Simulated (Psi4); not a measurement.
# wB97X-V/cc-pVTZ run of SiH4O (Si(OH)H3)

Aim: the vertical singlet–triplet gap of SiH4O (Si(OH)H3) at wB97X-V/cc-pVTZ, from 2 runs. 

The results are computed with Psi4 1.11.

3 further runs of the same task are left out: 2 that didn't finish, 1 set aside as unsound or not needed.

**1. Starting point**

SiH4O has 6 atoms, charge 0, and is taken as a singlet. SMILES: `[H][Si]([H])([H])O`. The shape is that of a GFN2-xTB optimisation.

Bond lengths: Si1–O2 1.625 Å, O2–H3 0.953 Å, Si1–H4 1.464 Å, Si1–H5 1.464 Å, Si1–H6 1.453 Å. Angles: Si1–O2–H3 122.4°, O2–Si1–H4 110.3°, O2–Si1–H5 110.3°, O2–Si1–H6 101.4°, H4–Si1–H5 108.8°, H4–Si1–H6 112.9°, H5–Si1–H6 112.9°.

**2. A single-point energy at wB97X-V/cc-pVTZ**

Input file input.inp:

```
memory 1600 MB

molecule mol {
  0 1
  Si
  O 1 r2
  H 2 r3 1 a3
  H 1 r4 2 a4 3 d4
  H 1 r5 4 a5 2 d5
  H 1 r6 5 a6 4 d6

  r2 = 1.625204
  r3 = 0.952862
  a3 = 122.3801
  r4 = 1.464377
  a4 = 110.31981
  d4 = 60.88288
  r5 = 1.463996
  a5 = 108.82718
  d5 = 121.1831
  r6 = 1.453377
  a6 = 112.92035
  d6 = -126.19381
  symmetry c1
  no_reorient
  no_com
}

set basis cc-pVTZ
set puream true
set e_convergence 1e-09
set d_convergence 1e-08
set scf_type pk
set dft_radial_points 99
set dft_spherical_points 590

energy("wb97x-v")
```

Launch:

```bash
psi4 input.inp input.out -n 1
```

input.out:

```text
[...]
  Running in c1 symmetry.
[...]
  Nuclear repulsion =   65.669472594748370
[...]
  Multiplicity = 1
[...]
  Nalpha       = 13
  Nbeta        = 13
[...]
    Number of basis functions: 120
[...]
   @RKS iter   1:  -366.98960366027745   -4.39943e-01   5.06196e-03 ADIIS/DIIS
[...]
   @RKS iter  10:  -367.11766535729453   -1.01750e-11   3.59988e-09 DIIS
[...]
    Orbital Energies [Eh]
    ---------------------
    Doubly Occupied:
       1A    -66.157206     2A    -19.211743     3A     -5.395358
       4A     -3.746753     5A     -3.744615     6A     -3.744533
       7A     -1.135424     8A     -0.695896     9A     -0.585570
      10A     -0.493769    11A     -0.493125    12A     -0.431364
      13A     -0.408793
[...]
  @RKS Final Energy:  -367.11766535729453
   => Energetics <=
    Nuclear Repulsion Energy =             65.6694725947483704
    One-Electron Energy =                -637.8237114045763292
    Two-Electron Energy =                 227.5671897492896107
    DFT Exchange-Correlation Energy =     -22.6383881774406106
    Empirical Dispersion Energy =           0.0000000000000000
    VV10 Nonlocal Energy =                  0.1077718806844522
    Total Energy =                       -367.1176653572945270
[...]
 Multipole Moments:
 ------------------------------------------------------------------------------------
     Multipole            Electronic (a.u.)      Nuclear  (a.u.)        Total (a.u.)
 ------------------------------------------------------------------------------------
 L = 1.  Multiply by 2.5417464519 to convert [e a0] to [Debye]
 Dipole X            :          0.0006821           -0.0000552            0.0006269
 Dipole Y            :          0.1383965           -0.6410394           -0.5026429
 Dipole Z            :          1.3783750           -1.3233399            0.0550351
 Magnitude           :                                                    0.5056473
[...]
```

It took 93 s on 1 thread of Intel Xeon Platinum 8375C at 2.90GHz (Ice Lake), shared host; peak memory 1.1 GiB.

**3. The triplet, same level**

Input file h4osi.in:

```
memory 1.6 GB

molecule geom {
  0 3
  Si    -0.059940    -0.114970    -0.407910
  O     -0.059540    -0.091910     1.217130
  H      0.327320     0.620940     1.717260
  H      1.313150    -0.112770    -0.916850
  H     -0.760380     1.058380    -0.933190
  H     -0.760600    -1.359670    -0.676430
  symmetry c1
}

set reference uks
set puream true
set e_convergence 1e-09
set d_convergence 1e-08
set scf_type pk
set dft_radial_points 99
set dft_spherical_points 590
set maxiter 200

e, wfn = energy("wb97x-v/cc-pVTZ", return_wfn=True)
print_variables()
```

Launch:

```bash
psi4 h4osi.in h4osi.out -n 1
```

h4osi.out:

```text
[...]
  Running in c1 symmetry.
[...]
  Nuclear repulsion =   65.669477756288146
[...]
  Multiplicity = 3
[...]
  Nalpha       = 14
  Nbeta        = 12
[...]
    Number of basis functions: 120
[...]
   @UKS iter   1:  -366.70896927740273   -1.59308e-01   4.86793e-03 ADIIS/DIIS
[...]
   @UKS iter  17:  -366.84501528861631   -1.39835e-11   5.87753e-09 DIIS
[...]
   @S^2 Observed:                2.011445098E+00
[...]
    Orbital Energies [Eh]
    ---------------------
    Alpha Occupied:
       1A    -66.171923     2A    -19.325166     3A     -5.411438
       4A     -3.763142     5A     -3.762549     6A     -3.759219
       7A     -1.236903     8A     -0.758117     9A     -0.650553
      10A     -0.594251    11A     -0.564000    12A     -0.491926
      13A     -0.461495    14A     -0.144443
    Alpha Virtual:
      15A      0.105208    16A      0.127757    17A      0.133362
      18A      0.152508    19A      0.255746    20A      0.265731
      21A      0.285356    22A      0.294419    23A      0.308854
      24A      0.359465    25A      0.366142    26A      0.380081
[...]
  @UKS Final Energy:  -366.84501528861631
   => Energetics <=
    Nuclear Repulsion Energy =             65.6694777562881455
    One-Electron Energy =                -636.5558917999887854
    Two-Electron Energy =                 226.4780470945511297
    DFT Exchange-Correlation Energy =     -22.5434448276159749
    Empirical Dispersion Energy =           0.0000000000000000
    VV10 Nonlocal Energy =                  0.1067964881491507
    Total Energy =                       -366.8450152886163096
[...]
 Multipole Moments:
 ------------------------------------------------------------------------------------
     Multipole            Electronic (a.u.)      Nuclear  (a.u.)        Total (a.u.)
 ------------------------------------------------------------------------------------
 L = 1.  Multiply by 2.5417464519 to convert [e a0] to [Debye]
 Dipole X            :         -0.1238657            0.3078006            0.1839348
 Dipole Y            :         -0.2207355            0.5432950            0.3225594
 Dipole Z            :          1.6086639           -1.3312588            0.2774051
 Magnitude           :                                                    0.4634978
[...]
```

Wall time 3 min (1 thread of Intel Xeon Platinum 8375C at 2.90GHz (Ice Lake), shared host); peak memory 1.1 GiB.

**4. Results**

Level: wB97X-V/cc-pVTZ.

```
                                        quantity          value
                           singlet: total energy  -367.11767 Eh
                          singlet: dipole moment         1.29 D
                            singlet: HOMO energy      -11.12 eV
                            singlet: LUMO energy        2.31 eV
                          singlet: HOMO–LUMO gap       13.43 eV
                           triplet: total energy  -366.84502 Eh
                          triplet: dipole moment         1.18 D
     triplet: HOMO energy (highest over α and β)       -3.93 eV
                                   triplet: ⟨S²⟩          2.011
vertical energy of the triplet above the singlet       7.419 eV
```

**Reading.** At this shape the triplet lies 7.42 eV (716 kJ/mol) above the singlet.
